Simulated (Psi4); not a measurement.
# C2H5NS (SMILES [H]/N=C(/C)S): HF/STO-3G

What is the vertical ionisation energy of C2H5NS at HF/STO-3G? 

Program for the calculation: Psi4 1.11.

1 further run of the same task is left out (set aside as unsound or not needed).

### 1 The system as given

C2H5NS has 9 atoms, charge 0, and is taken as a singlet. SMILES: `[H]/N=C(/C)S`. The shape is that of a PBE0-D4/def2-TZVP optimisation. This is one conformer, not always the lowest.

Bond lengths: C1–C2 1.494 Å, C2–N3 1.262 Å, C2–S4 1.781 Å, C1–H5 1.093 Å, C1–H6 1.093 Å, C1–H7 1.089 Å, N3–H8 1.019 Å, S4–H9 1.342 Å. Some angles: C1–C2–N3 121.1°, C1–C2–S4 116.7°, N3–C2–S4 122.2°, C2–C1–H5 110.6°, C2–C1–H6 110.6°, C2–C1–H7 108.9°, C2–N3–H8 112.9°, C2–S4–H9 97.8°, H5–C1–H6 107.8°, H5–C1–H7 109.5°.

### 2 The energy at HF/STO-3G

The input, calc.py:

```python
import psi4

psi4.set_memory(1600000000)
psi4.set_num_threads(1)
psi4.core.set_output_file('output.dat', False)

mol = psi4.geometry("""
0 1
C      1.01988519     1.55581152    -0.63948332
C     -0.08277000    -0.98775985    -0.10299007
N      0.70203326    -2.93361084    -1.23682575
S     -2.53506760    -1.11701711     2.19737354
H      1.83152256     2.37217320     1.07487622
H     -0.43709365     2.84914008    -1.32450904
H      2.48820239     1.35814617    -2.06736038
H     -0.21127138    -4.53874421    -0.69239565
H     -2.60820000     1.35436671     2.75862220
units bohr
symmetry c1
""")

options = {'puream': True, 'e_convergence': 1e-09, 'd_convergence': 1e-08, 'scf_type': 'pk'}
psi4.set_options(options)

E = psi4.energy('hf/STO-3G')
print(f'hf/STO-3G energy: {E:.10f} Eh')
```

Command:

```
$ python calc.py
```

output.dat:

```text
[...]
  Running in c1 symmetry.
[...]
  Nuclear repulsion =  154.765681991797010
[...]
  Multiplicity = 1
[...]
  Nalpha       = 20
  Nbeta        = 20
[...]
    Number of basis functions: 29
[...]
   @RHF iter   1:  -524.47937073966432   -2.61763e+00   1.36757e-02 ADIIS/DIIS
[...]
   @RHF iter  11:  -524.59426924037530   -1.02318e-12   4.20983e-09 DIIS
[...]
    Orbital Energies [Eh]
    ---------------------
    Doubly Occupied:
       1A    -90.770503     2A    -15.309907     3A    -11.090809
       4A    -11.060376     5A     -8.671810     6A     -6.304351
       7A     -6.301872     8A     -6.298961     9A     -1.169477
      10A     -0.971233    11A     -0.903917    12A     -0.697253
      13A     -0.590877    14A     -0.563805    15A     -0.539530
      16A     -0.511884    17A     -0.403233    18A     -0.401175
      19A     -0.318538    20A     -0.270480
[...]
  @RHF Final Energy:  -524.59426924037530
   => Energetics <=
    Nuclear Repulsion Energy =            154.7656819917970097
    One-Electron Energy =               -1032.4199218848154942
    Two-Electron Energy =                 353.0599706526432442
    Total Energy =                       -524.5942692403752972
[...]
 Multipole Moments:
 ------------------------------------------------------------------------------------
     Multipole            Electronic (a.u.)      Nuclear  (a.u.)        Total (a.u.)
 ------------------------------------------------------------------------------------
 L = 1.  Multiply by 2.5417464519 to convert [e a0] to [Debye]
 Dipole X            :         -2.7848107            2.4484268           -0.3363839
 Dipole Y            :         -3.3173139            3.8849040            0.5675901
 Dipole Z            :          1.9785759           -1.5464687            0.4321072
 Magnitude           :                                                    0.7886884
[...]
```

Standard output:

```text
hf/STO-3G energy: -524.5942692404 Eh
```

Run time: 1.3 s. Hardware: 1 thread of Intel Xeon 6975P-C (Granite Rapids), shared host; peak memory 0.18 GiB.

### 3 The doublet cation: energy and gradient at UHF/STO-3G

The input, job.dat:

```
memory 1600 mb

molecule molecule1 {
  1 2
  C
  C 1 1.494251
  N 2 1.262044 1 121.07247
  S 2 1.780596 3 122.24244 1 -179.99166
  H 1 1.092752 2 110.60105 3 -120.44911
  H 1 1.092818 5 107.76417 2 120.99201
  H 1 1.088853 5 109.48811 6 118.99761
  H 3 1.018853 2 112.93399 1 -179.99152
  H 4 1.341658 2 97.75371 3 -179.95637
  units angstrom
  symmetry c1
}

set reference uhf
set puream true
set e_convergence 1e-09
set d_convergence 1e-08
set scf_type pk
set maxiter 200

e_tot, wfn = gradient('hf/STO-3G', return_wfn=True)
oeprop(wfn, 'MULLIKEN_CHARGES', 'MAYER_INDICES', 'DIPOLE', title='HF')
print_variables()
```

Command:

```
$ psi4 -i job.dat -o job.out -n 1
```

job.out, cut to the lines that bear on the results:

```text
[...]
  Running in c1 symmetry.
[...]
  Nuclear repulsion =  154.765714573151513
[...]
  Multiplicity = 2
[...]
  Nalpha       = 20
  Nbeta        = 19
[...]
    Number of basis functions: 29
[...]
   @UHF iter   1:  -524.23157059825303   -2.36983e+00   1.40339e-02 ADIIS/DIIS
[...]
   @UHF iter  17:  -524.37160969062165   -1.13687e-12   3.50157e-09 DIIS
[...]
   @S^2 Observed:                1.021041881E+00
[...]
  @UHF Final Energy:  -524.37160969062165
   => Energetics <=
    Nuclear Repulsion Energy =            154.7657145731515129
    One-Electron Energy =               -1019.5881889093686823
    Two-Electron Energy =                 340.4508646455955159
    Total Energy =                       -524.3716096906216535
  UHF NO Occupations:
  HONO-2 :   18  A 1.9959799
  HONO-1 :   19  A 1.8631924
[...]
  -Total Gradient:
     Atom            X                  Y                   Z
    ------   -----------------  -----------------  -----------------
       1        0.000074927944    -0.010544101142     0.033082067592
       2       -0.000030691203    -0.069142666584     0.041190642426
       3        0.000008347633     0.082975379033    -0.029631930028
       4        0.000011632720    -0.004728390886    -0.015533836331
       5        0.001618581781     0.004072459804     0.000308595914
       6       -0.001674030062     0.004072179835     0.000293561977
       7       -0.000003573614    -0.002204974854    -0.001586526439
       8       -0.000005143435     0.003105223419    -0.036239595803
       9       -0.000000051764    -0.007605108605     0.008117020692
[...]
 Multipole Moments:
 ------------------------------------------------------------------------------------
[...]
  Mulliken Charges: (a.u.)
   Center  Symbol    Alpha    Beta     Spin     Total
       1     C     3.13532  3.05836  0.07696 -0.19368
       2     C     2.61242  3.31677 -0.70435  0.07081
       3     N     3.96243  3.22568  0.73675 -0.18810
       4     S     8.22161  7.16298  1.05863  0.61541
       5     H     0.43779  0.45982 -0.02204  0.10239
       6     H     0.43770  0.45982 -0.02211  0.10248
       7     H     0.42581  0.43230 -0.00649  0.14189
       8     H     0.36398  0.41265 -0.04867  0.22337
       9     H     0.40294  0.47161 -0.06867  0.12544
   Total alpha = 20.00000, Total beta = 19.00000, Total charge =  1.00000
[...]
```

Wall time 2.1 s (1 thread of Intel Xeon 6975P-C (Granite Rapids), shared host); peak memory 0.18 GiB.

### 4 Summary of results

Level: HF/STO-3G.

| quantity | value |
| --- | --- |
| singlet C2H5NS: total energy | -524.59427 Eh |
| singlet C2H5NS: dipole moment | 2.00 D |
| singlet C2H5NS: HOMO energy | -7.36 eV |
| singlet C2H5NS: LUMO energy | 8.38 eV |
| singlet C2H5NS: HOMO–LUMO gap | 15.74 eV |
| doublet cation: total energy | -524.37161 Eh |
| doublet cation: HOMO energy (highest over α and β) | -15.77 eV |
| doublet cation: LUMO energy (lowest over α and β) | -5.03 eV |
| doublet cation: ⟨S²⟩ | 1.021 |
| doublet cation: largest force on an atom | 4.531 eV/Å |
| vertical ionisation energy (to the doublet cation) | 6.059 eV |

What this shows: Removing an electron at fixed nuclei costs 6.06 eV (140 kcal/mol). −ε(HOMO) before ionisation, 7.36 eV, is 1.30 eV above this ionisation energy. In a minimal basis such a difference can be off by several eV, whatever the method. ⟨S²⟩ (doublet cation) is 1.02 where a pure doublet has 0.75: the reference is spin-contaminated.
